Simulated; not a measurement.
Basis-set extrapolation for C3H5N, SMILES `CC1C=N1` (PBE0-D4/def2-TZVP geometry, frozen core). Multiplicity 1, RHF reference.

```tsv
	def2-TZVPP	def2-QZVPP
HF	-170.945430	-170.953264
MP2 correlation	-0.694916	-0.739488
CCSD(T) correlation	-0.752973	not run
```

Energies in hartree. Use E(X) = E(∞) + A·exp(−7.88·√X) for Hartree–Fock and E(X) = E(∞) + B·X^(−2.97) for correlation, with X = 3 and 4, and add CCSD(T) minus MP2 of the smaller set to the MP2 limit.

Question: What is the CCSD(T) energy at the basis-set limit?

Answer: HF limit: -170.953264 + (-0.007834) × 0.13774 = -170.95434. MP2 limit: -0.739488 + (-0.044572) × 0.74074 = -0.77250. Higher-order term: -0.752973 − (-0.694916) = -0.05806. Total: -171.78490 hartree, 2.35 eV below CCSD(T)/def2-TZVPP.

Wall times of runs on this molecule (9 atoms): PBE0-D4/def2-TZVPP single point, 2.6 s; PBE0-D4/def2-TZVP vibrational analysis, 97 s. They ran on 2 threads of Arm Neoverse V1. The hosts were shared with other jobs. The program was a development build.
